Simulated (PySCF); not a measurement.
Field gradients from PBE0/pcSseg-1 densities (PySCF, non-relativistic) at PBE0-D3(BJ)/def2-SVP geometries, isolated species, one conformer each; χzz is the principal value of largest magnitude, with Q(17O) = −0.0256 b, Q(14N) = 0.02044 b, Q(35Cl) = −0.0817 b. Where η is near 1, a small change in the tensor can flip the sign of χzz. The small basis limits the accuracy of the gradients.

Question: Rank these 17O sites by the size of the quadrupole coupling, smallest first.
A. The boron-bound oxygen of `ClB1OCCO1`
B. O8 (oxygen bonded to B and C) in `[CH2:1]=[CH:2][C:3](=[CH2:4])[C:5]1=[CH:6][CH:7]=[O+:8][BH2-:9][O:10]1`
C. The hydroxyl oxygen of `ONc1ccccc1`
D. The epoxide oxygen of `[H]/N=C\[C@H]1CO1`
E. The phenol-type oxygen of `Nc1cccc(O)c1`
F. The alcohol oxygen of `C[C@H](O)C#N`

Answer: B (7.055 MHz), A (9.499 MHz), E (10.57 MHz), F (12.02 MHz), D (13.74 MHz), C (14.39 MHz).

Q: These 14N couplings (χzz in MHz, η) are listed in rising order: (-7.245, 0.66); (-5.414, 0.09); (-4.707, 0.43); (-3.701, 0.15). Assign them to: the imine nitrogen of `[H]/N=C\[C@H]1CO1`; N8 (ring nitrogen) in `[CH3:1][CH2:2][CH2:3][c:4]1[cH:5][n-:6][cH:7][n:8]1`; the hydroxylamine nitrogen of `ONc1ccccc1`; the aniline-type nitrogen of `Nc1cccc(O)c1`.

A: -7.245 MHz, η 0.66: the hydroxylamine nitrogen of `ONc1ccccc1`; -5.414 MHz, η 0.09: the aniline-type nitrogen of `Nc1cccc(O)c1`; -4.707 MHz, η 0.43: the imine nitrogen of `[H]/N=C\[C@H]1CO1`; -3.701 MHz, η 0.15: N8 (ring nitrogen) in `[CH3:1][CH2:2][CH2:3][c:4]1[cH:5][n-:6][cH:7][n:8]1`.

Q: These 35Cl couplings (χzz in MHz, η) are listed in rising order: (-70.02, 0.00); (-46.79, 0.31); (56.83, 0.66). Assign them to: the chlorine bonded to C of `[CH]Cl`; the chlorine on a fluorinated carbon of `C[Si](C)(C)C(F)(F)Cl`; the chlorine bonded to B of `ClB1OCCO1`.

A: -70.02 MHz, η 0.00: the chlorine on a fluorinated carbon of `C[Si](C)(C)C(F)(F)Cl`; -46.79 MHz, η 0.31: the chlorine bonded to B of `ClB1OCCO1`; 56.83 MHz, η 0.66: the chlorine bonded to C of `[CH]Cl`.

All sites together:

```tsv
nucleus	site	Vzz (au)	η	χzz (MHz)
17O	O8 (oxygen bonded to B and C) in [CH2:1]=[CH:2][C:3](=[CH2:4])[C:5]1=[CH:6][CH:7]=[O+:8][BH2-:9][O:10]1	1.173	0.76	-7.055
17O	the epoxide oxygen of [H]/N=C\[C@H]1CO1	-2.284	0.10	13.74
17O	the alcohol oxygen of C[C@H](O)C#N	-1.998	0.92	12.02
17O	the boron-bound oxygen of ClB1OCCO1	1.579	0.25	-9.499
17O	the phenol-type oxygen of Nc1cccc(O)c1	1.757	0.85	-10.57
17O	the hydroxyl oxygen of ONc1ccccc1	-2.392	0.99	14.39
14N	the imine nitrogen of [H]/N=C\[C@H]1CO1	-0.980	0.43	-4.707
14N	N8 (ring nitrogen) in [CH3:1][CH2:2][CH2:3][c:4]1[cH:5][n-:6][cH:7][n:8]1	-0.771	0.15	-3.701
14N	the hydroxylamine nitrogen of ONc1ccccc1	-1.508	0.66	-7.245
14N	the aniline-type nitrogen of Nc1cccc(O)c1	-1.127	0.09	-5.414
35Cl	the chlorine bonded to C of [CH]Cl	-2.961	0.66	56.83
35Cl	the chlorine on a fluorinated carbon of C[Si](C)(C)C(F)(F)Cl	3.648	0.00	-70.02
35Cl	the chlorine bonded to B of ClB1OCCO1	2.438	0.31	-46.79
```

Time and hardware: 9 timed runs behind this (PBE0/pcSseg-1 NMR shielding; inputs of 3 to 19 atoms) took 2.2 to 37 s of wall time each (median 18 s), on one thread of AMD EPYC 9R14 or Arm Neoverse V1 (where recorded). Some hosts were shared with other jobs, which can slow a run.
